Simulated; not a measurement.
Relaxation of BeH (multiplicity 4; pre-relaxed with PBE0/def2-TZVP). Method: CCSD(T)/def2-TZVP, unrestricted, no frozen orbitals as run.

Input:
```yaml
crystal:
  periodic: [false, false, false]
  atoms:
    - { symbol: Be, position_ang: [1.527777, 0.354017, -1.476319] }
    - { symbol: H, position_ang: [-1.527777, -0.354017, 1.476319] }
basis:
  gaussian: { orbitals: def2-TZVP }
correlation:
  method: ccsd_t
scf:
  omitted_lower_state_checks: [cluster_reference, increment]
magnetization:
  spin_polarized: true
  initial_magnetization: 3
relax:
  f_tol: 0.004
  max_steps: 150
  escape_saddle: false
```

Output:

```
[...]
these checks for a lower state are left out or cut short: cluster_reference, increment
integrals: 0.00 GiB planned
224 factors; integrals over basis functions are off by at most 4.1e-4 eV
mean field: 0.04 GiB planned
mean field evaluation 1: about -408.0960 eV, gradient 3.9e0 eV
mean field evaluation 2: about -408.0989 eV, gradient 3.9e0 eV
mean field evaluation 4: about -408.5038 eV, gradient 1.4e-1 eV
mean field evaluation 8: about -408.5039 eV, gradient 9.1e-5 eV
mean field evaluation 16: about -408.5039 eV, gradient 7.3e-6 eV
mean field evaluation 32: about -408.4883 eV, gradient 2.1e-7 eV
mean field evaluation 64: about -408.5056 eV, gradient 2.3e-4 eV
mean field -408.50394461 eV, -15.0122430707 hartree, gradient 1.8e-6 eV, S^2 3.750007; 9 other end points of the search recorded, 0 dependent functions left out
reference -408.50394461 eV, -15.0122430707 hartree; 4, 1 occupied and 21, 24 virtual orbitals, 224 factors
densities: 0.06 GiB planned
second order -0.82381399 eV of doubles, -0.00000000 eV of singles
coupled cluster: 0.06 GiB planned
cycle   1  -0.93385577 eV  change   -1.1e-1 eV  update   2.0e-2  0.00 s
cycle   2  -0.97368966 eV  change   -4.0e-2 eV  update   9.6e-3  0.00 s
cycle   3  -0.96824260 eV  change    5.4e-3 eV  update   1.0e-3  0.00 s
cycle   4  -0.96877193 eV  change   -5.3e-4 eV  update   2.2e-4  0.00 s
cycle   5  -0.96876433 eV  change    7.6e-6 eV  update   3.1e-5  0.00 s
cycle   6  -0.96876199 eV  change    2.3e-6 eV  update   8.4e-6  0.00 s
cycle   7  -0.96876276 eV  change   -7.7e-7 eV  update   1.6e-6  0.00 s
cycle   8  -0.96876280 eV  change   -3.6e-8 eV  update   2.1e-7  0.00 s
cycle   9  -0.96876284 eV  change   -4.1e-8 eV  update   3.2e-8  0.00 s
cycle  10  -0.96876284 eV  change   3.9e-10 eV  update   7.0e-9  0.00 s
perturbative tasks: 0 of 224
perturbative tasks: 32 of 224
perturbative tasks: 64 of 224
perturbative tasks: 96 of 224
perturbative tasks: 128 of 224
perturbative tasks: 160 of 224
perturbative tasks: 192 of 224
perturbative correction -0.00064766 eV, -0.0000238012 hartree
the calculation of the forces begins
relax step   1: F+E_penalty+E_count = -409.47335512 eV  Δ(F+E_penalty+E_count) = +0.000e0 eV  max|allowed force component| = 1.205e-3 eV/Å  Δτ_max = 0.0000 Å  (214 SCF iters, accepted)
Total energy: -409.47335512 eV, -15.0478682495 hartree
Atom 0 at     1.527777     0.354017    -1.476319 Å, force     0.001205     0.000279    -0.001164 eV/Å
Atom 1 at    -1.527777    -0.354017     1.476319 Å, force    -0.001205    -0.000279     0.001164 eV/Å
Dipole moment:    -0.002544    -0.000589     0.002458 e Å
Checks for a lower state left out: cluster_reference, increment
```

Vibrations at the relaxed geometry, end of the output:

```
Total energy: -409.47335512 eV, -15.0478682495 hartree
Atom 0 at     1.527777     0.354017    -1.476319 Å, force     0.001205     0.000279    -0.001164 eV/Å
Atom 1 at    -1.527777    -0.354017     1.476319 Å, force    -0.001205    -0.000279     0.001164 eV/Å
Dipole moment:    -0.002544    -0.000589     0.002458 e Å
Vibrations: 44.86 cm⁻¹, zero-point energy 0.002781 eV
Checks for a lower state left out: cluster_reference, increment
```

Outcome: it ends as separated Be + H (closest contact Be1···H2 4.3 Å), SMILES [Be].[H]; shallow minimum of a very loose contact (lowest mode 45 cm⁻¹). Which piece holds the spin is not read from the run. Distances between the pieces and their soft modes are only loosely converged. At this level the state lies 108.8 kcal/mol above the end found at multiplicity 2. <S²> of the reference = 3.75. Bonds are judged by distance (1.2 times the sum of covalent radii, 1.32 for bridging hydrogen, 1.5 where pieces are held stiffly; atoms across a flat four-ring of two O, N, S or halogen bridges, and doubly bridged s-block atoms, are not joined). Atom labels in these lines count from 1, the log counts from 0.
